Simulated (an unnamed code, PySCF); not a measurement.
Molecule: hept-1-ene, C7H14, charge 0, multiplicity 1. 
Coordinates optimised at B3LYP-D3(BJ)/def2-TZVP (unnamed code):
SMILES: C=CCCCCC
```xyz
21

C      3.6805    -0.1131     0.1284
C      2.2922    -0.7454     0.1638
C      1.1714     0.2561    -0.1033
C     -0.2209    -0.3666    -0.0667
C     -1.3408     0.6465    -0.3310
C     -2.7003     0.0207    -0.3388
C     -3.6874     0.3199     0.4958
H      3.8821     0.3376    -0.8465
H      3.7725     0.6744     0.8804
H      4.4616    -0.8506     0.3218
H      2.2374    -1.5515    -0.5752
H      2.1285    -1.2161     1.1386
H      1.3325     0.7267    -1.0799
H      1.2263     1.0644     0.6347
H     -0.3890    -0.8365     0.9074
H     -0.2795    -1.1712    -0.8077
H     -1.3051     1.4401     0.4209
H     -1.1564     1.1238    -1.3009
H     -2.8614    -0.7508    -1.0886
H     -3.5702     1.0798     1.2606
H     -4.6471    -0.1784     0.4453
```
Charge 0, spin multiplicity 1.

PBE beside other levels, property by property. Cores are frozen in the correlated levels unless marked. Open shells are spin-unrestricted. Spin-orbit coupling is left out. Non-relativistic. CBS(X,Y): correlation extrapolated as X^-3; Hartree-Fock from the larger set. [CCSD(T)-MP2]/basis is that difference in the basis named. Rows marked 298 K are enthalpies with B3LYP-D3(BJ) harmonic zero-point and thermal terms. Enthalpies of formation rest on the atoms' values in the G2/97 table (older ones for B and Si), with no core term in the frozen-core levels. Frequencies are from the unnamed code or PySCF. The coupled-cluster column (unnamed code) is a level with limits of its own: (a) RI-MP2/CBS(aug-cc-pVTZ,aug-cc-pVQZ)+[CCSD(T)-MP2]/aug-cc-pVTZ; (b) RI-MP2/CBS(cc-pVTZ,cc-pVQZ)+[CCSD(T)-MP2]/cc-pVTZ.

```
property                                                                        PBE/def2-TZVPD (unnamed code)  SVWN5/def2-TZVPD (unnamed code)  wB97M-V/def2-TZVPD (unnamed code)  wB97X-V/def2-TZVPD (unnamed code)  coupled cluster  measured
------------------------------------------------------------------------------  -----------------------  -------------------------  ---------------------------  ---------------------------  ---------------  --------
C-H bond dissociation enthalpy, 298 K, to [CH2]CCCCC=C + H atom (kcal/mol)                         97.1                      109.0                        100.8                        100.5        102.0 (b)         -
C-H bond dissociation enthalpy, 298 K, to C=CCCC[CH]C + H atom (kcal/mol)                          93.4                      104.9                         98.2                         97.8         99.7 (b)         -
C-C bond dissociation enthalpy, 298 K, to [CH3] (CH3) + [CH2]CCCC=C (kcal/mol)                     86.8                      106.0                         90.3                         90.6         90.2 (b)         -
enthalpy of formation at 298 K by atomisation (kcal/mol)                                          -39.9                     -279.2                        -14.5                        -12.1        -12.2 (a)     -14.9
C-H bond dissociation enthalpy, 298 K, to C=CCC[CH]CC + H atom (kcal/mol)                          94.3                      105.9                         99.0                         98.6        100.5 (b)         -
```

Measured values: CRC Handbook, as tabulated in the package chemicals; they hold spin-orbit effects, and any other conformers, which all levels lack, and core correlation, which the frozen-core levels lack. This is an older compilation, not checked against later work.

As the rows show:
- C-H bond dissociation enthalpy, 298 K, to [CH2]CCCCC=C + H atom: PBE lies 4.9 kcal/mol below coupled cluster.
- C-H bond dissociation enthalpy, 298 K, to C=CCCC[CH]C + H atom: PBE lies 6.3 kcal/mol below coupled cluster.
- C-C bond dissociation enthalpy, 298 K, to [CH3] (CH3) + [CH2]CCCC=C: PBE lies 3.4 kcal/mol below coupled cluster.
- enthalpy of formation at 298 K by atomisation: PBE lies 25.0 kcal/mol below the measured value.
- C-H bond dissociation enthalpy, 298 K, to C=CCC[CH]CC + H atom: PBE lies 6.2 kcal/mol below coupled cluster.
